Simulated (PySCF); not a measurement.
**From one method to the next for SH**

Aim: see what other levels and later steps give for SH.

Computed with PySCF 2.14.0. Level: each script names its method and basis.

1 further run of the same task is left out (it didn't finish).

## (1) Starting geometry

SH: 2 atoms, charge 0, spin multiplicity 2.

Bond lengths: H1–S2 1.240 Å.

## (2) The run that the others are compared with

input.py reads:

```python
from pyscf import gto, scf

mol = gto.M(
    atom='H 0 0 0; S 0 0 1.24',
    basis='def2-tzvpp',
    charge=0,
    spin=1,
    verbose=4,
)
mf = scf.UHF(mol)
mf.kernel()
mf.analyze()
print('orbital energies (hartree):', [e[max(0, n-3):n+3].round(4) for e, n in zip(mf.mo_energy, mol.nelec)])
```

Launch:

```sh
$ OMP_NUM_THREADS=1 python input.py
```

The log of the run:

```text
PySCF version 2.14.0

[INPUT] verbose = 4
[INPUT] num. atoms = 2
[INPUT] num. electrons = 17
[INPUT] charge = 0
[INPUT] spin (= nelec alpha-beta = 2S) = 1
[INPUT] symmetry False subgroup None
[INPUT] Mole.unit = angstrom
[INPUT] Symbol           X                Y                Z      unit          X                Y                Z       unit  Magmom
[INPUT]  1 H      0.000000000000   0.000000000000   0.000000000000 AA    0.000000000000   0.000000000000   0.000000000000 Bohr   0.0
[INPUT]  2 S      0.000000000000   0.000000000000   1.240000000000 AA    0.000000000000   0.000000000000   2.343260394461 Bohr   0.0

nuclear repulsion = 6.82809304412903
number of shells = 20
number of NR pGTOs = 79
number of NR cGTOs = 56
basis = def2-tzvpp
ecp = {}

******** <class 'pyscf.scf.uhf.UHF'> ********
method = UHF
initial guess = minao
damping factor = 0
level_shift factor = 0
DIIS = <class 'pyscf.scf.diis.CDIIS'>
diis_start_cycle = 1
diis_space = 8
diis_damp = 0
SCF conv_tol = 1e-09
SCF conv_tol_grad = None
SCF max_cycles = 50
direct_scf = True
direct_scf_tol = 1e-13
number electrons alpha = 9  beta = 8
Set gradient conv threshold to 3.16228e-05
init E= -397.922303248593
[... the frontier-level lines of each cycle are left out ...]

cycle= 1 E= -398.076952204399  delta_E= -0.155  |g|= 0.141  |ddm|= 0.691
cycle= 2 E= -398.091663788518  delta_E= -0.0147  |g|= 0.0504  |ddm|= 0.128
cycle= 3 E= -398.093303126375  delta_E= -0.00164  |g|= 0.0186  |ddm|= 0.0454
cycle= 4 E= -398.093700997933  delta_E= -0.000398  |g|= 0.0054  |ddm|= 0.0245
cycle= 5 E= -398.093744802603  delta_E= -4.38e-05  |g|= 0.00153  |ddm|= 0.00895
cycle= 6 E= -398.093749212962  delta_E= -4.41e-06  |g|= 0.000576  |ddm|= 0.00283
cycle= 7 E= -398.09374992875  delta_E= -7.16e-07  |g|= 0.000236  |ddm|= 0.00119
cycle= 8 E= -398.093750050089  delta_E= -1.21e-07  |g|= 8.46e-05  |ddm|= 0.000567
cycle= 9 E= -398.093750066206  delta_E= -1.61e-08  |g|= 2.87e-05  |ddm|= 0.000234
cycle= 10 E= -398.093750068193  delta_E= -1.99e-09  |g|= 8.76e-06  |ddm|= 7.54e-05
cycle= 11 E= -398.09375006837  delta_E= -1.77e-10  |g|= 2.48e-06  |ddm|= 2.24e-05
Extra cycle  E= -398.093750068378  delta_E= -8.58e-12  |g|= 1.39e-06  |ddm|= 2.63e-06
converged SCF energy = -398.093750068378  <S^2> = 0.76382535  2S+1 = 2.0137779
**** SCF Summaries ****
Total Energy =                        -398.093750068378085
Nuclear Repulsion Energy =               6.828093044129034
One-electron Energy =                 -563.708699211195722
Two-electron Energy =                  158.786856098688588
Two-electron Coulomb Energy =          184.201350889864244
DFT Exchange-Correlation Energy =      -25.414494791175656
**** MO energy ****
                             alpha | beta                alpha | beta
MO #1   energy= -91.9773095700111  | -91.9674388117384  occ= 1 | 1
MO #2   energy= -8.98363242807699  | -8.97391577203122  occ= 1 | 1
MO #3   energy= -6.67960773850108  | -6.65684784939473  occ= 1 | 1
MO #4   energy= -6.66165971747833  | -6.65429780471748  occ= 1 | 1
MO #5   energy= -6.6596336905265   | -6.63778737460274  occ= 1 | 1
MO #6   energy= -1.00480968008738  | -0.915997266004979 occ= 1 | 1
MO #7   energy= -0.56698929396034  | -0.544365115809455 occ= 1 | 1
MO #8   energy= -0.470029100083238 | -0.379818427939558 occ= 1 | 1
MO #9   energy= -0.400850495219679 | 0.00840861920174873 occ= 1 | 0
MO #10  energy= 0.148808243226725  | 0.157647195071043  occ= 0 | 0
MO #11  energy= 0.289952222965535  | 0.306413967419047  occ= 0 | 0
MO #12  energy= 0.384712137203643  | 0.422236217264132  occ= 0 | 0
MO #13  energy= 0.415808316744894  | 0.452688874715379  occ= 0 | 0
MO #14  energy= 0.442771109304113  | 0.457915733506711  occ= 0 | 0
MO #15  energy= 0.455203329161734  | 0.494288549040096  occ= 0 | 0
MO #16  energy= 0.491980000125212  | 0.526576131548385  occ= 0 | 0
MO #17  energy= 0.49796055947112   | 0.571887813141432  occ= 0 | 0
MO #18  energy= 0.501899504383162  | 0.574444166757025  occ= 0 | 0
MO #19  energy= 0.668576715515851  | 0.688297525983653  occ= 0 | 0
MO #20  energy= 0.855537229933624  | 0.868934788643386  occ= 0 | 0
MO #21  energy= 1.04874356293131   | 1.06867132944225   occ= 0 | 0
MO #22  energy= 1.06939429913467   | 1.07066262809317   occ= 0 | 0
MO #23  energy= 1.40376331189916   | 1.41958130647656   occ= 0 | 0
MO #24  energy= 1.68530991620455   | 1.72021412993624   occ= 0 | 0
MO #25  energy= 1.71627315935509   | 1.72417872497026   occ= 0 | 0
MO #26  energy= 1.71697804606454   | 1.7514028185043    occ= 0 | 0
MO #27  energy= 1.72051450772986   | 1.75147431425531   occ= 0 | 0
MO #28  energy= 1.88622324974632   | 1.89462596637442   occ= 0 | 0
MO #29  energy= 1.88747508557495   | 1.9189552417957    occ= 0 | 0
MO #30  energy= 1.88819521262427   | 1.91923795455543   occ= 0 | 0
MO #31  energy= 1.9067033657818    | 1.95347083912133   occ= 0 | 0
MO #32  energy= 1.90691465452823   | 1.95347447773962   occ= 0 | 0
MO #33  energy= 2.02433229658289   | 2.03085136402474   occ= 0 | 0
MO #34  energy= 2.02897515026394   | 2.08420992640993   occ= 0 | 0
MO #35  energy= 2.07713714050814   | 2.09257458216358   occ= 0 | 0
MO #36  energy= 2.19339688114954   | 2.22996607096818   occ= 0 | 0
MO #37  energy= 2.231133949377     | 2.23453906645902   occ= 0 | 0
MO #38  energy= 2.41264421846391   | 2.41898692954704   occ= 0 | 0
MO #39  energy= 2.96327049370533   | 2.96722767172011   occ= 0 | 0
MO #40  energy= 3.61315742754729   | 3.61706766811801   occ= 0 | 0
MO #41  energy= 3.61334253041919   | 3.61708766466524   occ= 0 | 0
MO #42  energy= 3.96919997994079   | 3.97275320762456   occ= 0 | 0
MO #43  energy= 3.980285367293     | 3.97855768514154   occ= 0 | 0
MO #44  energy= 4.35874657131216   | 4.36467979238005   occ= 0 | 0
MO #45  energy= 4.37265227645005   | 4.3726523868722    occ= 0 | 0
MO #46  energy= 4.3932854173516    | 4.39327102733657   occ= 0 | 0
MO #47  energy= 5.10454119177348   | 5.10699064892218   occ= 0 | 0
MO #48  energy= 7.19280505073464   | 7.20356032358796   occ= 0 | 0
MO #49  energy= 7.19317802596518   | 7.20372345359635   occ= 0 | 0
MO #50  energy= 7.32231448655303   | 7.33376945625765   occ= 0 | 0
MO #51  energy= 7.34533357817733   | 7.3469814199183    occ= 0 | 0
MO #52  energy= 7.60407897934418   | 7.6099791896242    occ= 0 | 0
MO #53  energy= 9.47826528793117   | 9.5155789088339    occ= 0 | 0
MO #54  energy= 9.51065898317105   | 9.51657697970402   occ= 0 | 0
MO #55  energy= 9.93769410254524   | 9.94290573827436   occ= 0 | 0
MO #56  energy= 20.957507119881    | 20.9695341580878   occ= 0 | 0

To work with the spin densities directly, `use mulliken_meta_spin()` only printing them here.

 ** Mulliken spin pop alpha/beta on meta-lowdin orthogonal AOs **
 ** Mulliken Spin Density (per AO)  **
spin_pop of  0 H 1s       -0.02163
spin_pop of  0 H 2s       -0.00042
spin_pop of  0 H 3s        0.00011
spin_pop of  0 H 2px       0.00044
spin_pop of  0 H 2py       0.00002
spin_pop of  0 H 2pz       0.00012
spin_pop of  0 H 3px       0.00001
spin_pop of  0 H 3py      -0.00000
spin_pop of  0 H 3pz      -0.00003
spin_pop of  0 H 3dxy     -0.00000
spin_pop of  0 H 3dyz      0.00001
spin_pop of  0 H 3dz^2     0.00001
spin_pop of  0 H 3dxz      0.00002
spin_pop of  0 H 3dx2-y2   -0.00000
spin_pop of  1 S 1s       -0.00000
spin_pop of  1 S 2s        0.00000
spin_pop of  1 S 3s        0.03081
spin_pop of  1 S 4s       -0.00020
spin_pop of  1 S 5s        0.00002
spin_pop of  1 S 2px       0.00007
spin_pop of  1 S 2py       0.00000
spin_pop of  1 S 2pz       0.00000
spin_pop of  1 S 3px       0.93587
spin_pop of  1 S 3py       0.06227
spin_pop of  1 S 3pz      -0.01106
spin_pop of  1 S 4px       0.00014
spin_pop of  1 S 4py      -0.00057
spin_pop of  1 S 4pz       0.00040
spin_pop of  1 S 5px       0.00003
spin_pop of  1 S 5py      -0.00001
spin_pop of  1 S 5pz       0.00002
spin_pop of  1 S 6px       0.00004
spin_pop of  1 S 6py      -0.00002
spin_pop of  1 S 6pz       0.00004
spin_pop of  1 S 3dxy     -0.00012
spin_pop of  1 S 3dyz      0.00058
spin_pop of  1 S 3dz^2     0.00260
spin_pop of  1 S 3dxz      0.00068
spin_pop of  1 S 3dx2-y2   -0.00041
spin_pop of  1 S 4dxy      0.00000
spin_pop of  1 S 4dyz      0.00000
spin_pop of  1 S 4dz^2    -0.00007
spin_pop of  1 S 4dxz      0.00001
spin_pop of  1 S 4dx2-y2    0.00000
spin_pop of  1 S 5dxy     -0.00000
spin_pop of  1 S 5dyz      0.00001
spin_pop of  1 S 5dz^2    -0.00002
spin_pop of  1 S 5dxz      0.00002
spin_pop of  1 S 5dx2-y2   -0.00001
spin_pop of  1 S 4f-3      0.00025
spin_pop of  1 S 4f-2      0.00002
spin_pop of  1 S 4f-1     -0.00012
spin_pop of  1 S 4f+0     -0.00023
spin_pop of  1 S 4f+1     -0.00001
spin_pop of  1 S 4f+2      0.00007
spin_pop of  1 S 4f+3      0.00025
 ** Mulliken Spin Density (per atom)  **
spin density of  0 H =     -0.02134
spin density of  1 S =      1.02134
 ** Mulliken pop alpha/beta on meta-lowdin orthogonal AOs **
 ** Mulliken pop       alpha | beta **
pop of  0 H 1s        0.43718 | 0.45881
pop of  0 H 2s        0.00816 | 0.00857
pop of  0 H 3s        0.00089 | 0.00078
pop of  0 H 2px       0.00050 | 0.00006
pop of  0 H 2py       0.00090 | 0.00088
pop of  0 H 2pz       0.00338 | 0.00326
pop of  0 H 3px       0.00001 | 0.00000
pop of  0 H 3py       0.00001 | 0.00001
pop of  0 H 3pz       0.00043 | 0.00046
pop of  0 H 3dxy      0.00000 | 0.00000
pop of  0 H 3dyz      0.00002 | 0.00000
pop of  0 H 3dz^2     0.00045 | 0.00044
pop of  0 H 3dxz      0.00002 | 0.00000
pop of  0 H 3dx2-y2    0.00001 | 0.00001
pop of  1 S 1s        1.00000 | 1.00000
pop of  1 S 2s        0.99998 | 0.99998
pop of  1 S 3s        0.91444 | 0.88363
pop of  1 S 4s        0.00318 | 0.00338
pop of  1 S 5s        0.00005 | 0.00003
pop of  1 S 2px       1.00000 | 0.99993
pop of  1 S 2py       1.00000 | 0.99999
pop of  1 S 2pz       0.99999 | 0.99999
pop of  1 S 3px       0.99819 | 0.06231
pop of  1 S 3py       0.99743 | 0.93515
pop of  1 S 3pz       0.61264 | 0.62370
pop of  1 S 4px       0.00020 | 0.00006
pop of  1 S 4py       0.00033 | 0.00090
pop of  1 S 4pz       0.00521 | 0.00481
pop of  1 S 5px       0.00004 | 0.00001
pop of  1 S 5py       0.00005 | 0.00006
pop of  1 S 5pz       0.00017 | 0.00016
pop of  1 S 6px       0.00005 | 0.00001
pop of  1 S 6py       0.00001 | 0.00002
pop of  1 S 6pz       0.00021 | 0.00017
pop of  1 S 3dxy      0.00039 | 0.00051
pop of  1 S 3dyz      0.00091 | 0.00033
pop of  1 S 3dz^2     0.01137 | 0.00877
pop of  1 S 3dxz      0.00071 | 0.00002
pop of  1 S 3dx2-y2    0.00126 | 0.00167
pop of  1 S 4dxy      0.00000 | 0.00000
pop of  1 S 4dyz      0.00001 | 0.00001
pop of  1 S 4dz^2     0.00015 | 0.00023
pop of  1 S 4dxz      0.00001 | 0.00000
pop of  1 S 4dx2-y2    0.00000 | 0.00000
pop of  1 S 5dxy      0.00000 | 0.00000
pop of  1 S 5dyz      0.00002 | 0.00001
pop of  1 S 5dz^2     0.00005 | 0.00007
pop of  1 S 5dxz      0.00002 | 0.00000
pop of  1 S 5dx2-y2    0.00000 | 0.00001
pop of  1 S 4f-3      0.00025 | 0.00001
pop of  1 S 4f-2      0.00002 | 0.00000
pop of  1 S 4f-1      0.00006 | 0.00018
pop of  1 S 4f+0      0.00032 | 0.00055
pop of  1 S 4f+1      0.00000 | 0.00001
pop of  1 S 4f+2      0.00007 | 0.00001
pop of  1 S 4f+3      0.00025 | 0.00001
In total             9.00000 | 8.00000
 ** Mulliken atomic charges   ( Nelec_alpha | Nelec_beta ) **
charge of  0H =      0.07477  (     0.45195      0.47329 )
charge of  1S =     -0.07477  (     8.54805      7.52671 )
Dipole moment(X, Y, Z, Debye): -0.00000, -0.00000, -0.91717
orbital energies (hartree): [array([-0.567 , -0.47  , -0.4009,  0.1488,  0.29  ,  0.3847]), array([-0.916 , -0.5444, -0.3798,  0.0084,  0.1576,  0.3064])]
```

Run time: 1.1 s. Hardware: 1 thread of Arm Neoverse V1, shared host; peak memory 0.13 GiB.

In short: E(SCF) = -398.093750 Eh, 11 cycles, ⟨S²⟩ = 0.764, μ = 0.92 D.

The bond length is a typed value, not an optimised one.

[end of part 1 of 3]
